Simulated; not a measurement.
System: chalcopyrite AgAlSe2. Method: r²SCAN-D4 (PAW).

Settings: plane-wave cutoff 560 eV, 8×8×8 k mesh, Fermi–Dirac smearing 0.01 eV, no spin polarisation, scalar-relativistic PAW data made under PBE.

Energies at three volumes about the minimum:

```json
[
 {"V (Å³/atom)": "23.824", "E − E_lowest (meV/atom)": "1.92"},
 {"V (Å³/atom)": "24.311", "E − E_lowest (meV/atom)": "0.00"},
 {"V (Å³/atom)": "24.797", "E − E_lowest (meV/atom)": "1.79"}
]
```

Question: Fit a parabola by hand: where is the minimum, and what is the bulk modulus?

Answer: Slopes: (0.00 − 1.92)/(24.311 − 23.824) = -3.943 and (1.79 − 0.00)/(24.797 − 24.311) = 3.683 meV/Å³. Curvature E″ = 2 × (3.683 − (-3.943))/(24.797 − 23.824) = 15.675 meV/Å⁶. From the middle of the first interval, the slope vanishes at V0 = 24.0675 − (-3.943)/15.675 = 24.319 Å³/atom. B = V0 E″ = 24.319 × 15.675 meV/Å³ × 0.1602 GPa per meV/Å³ = 61.1 GPa. The full Birch–Murnaghan fit to all volumes gives V0 = 24.310 Å³/atom and B0 = 61.0 GPa.

Shape and atoms are relaxed at each volume.

Note: the bulk modulus comes from volumes at which shape and atoms were relaxed.
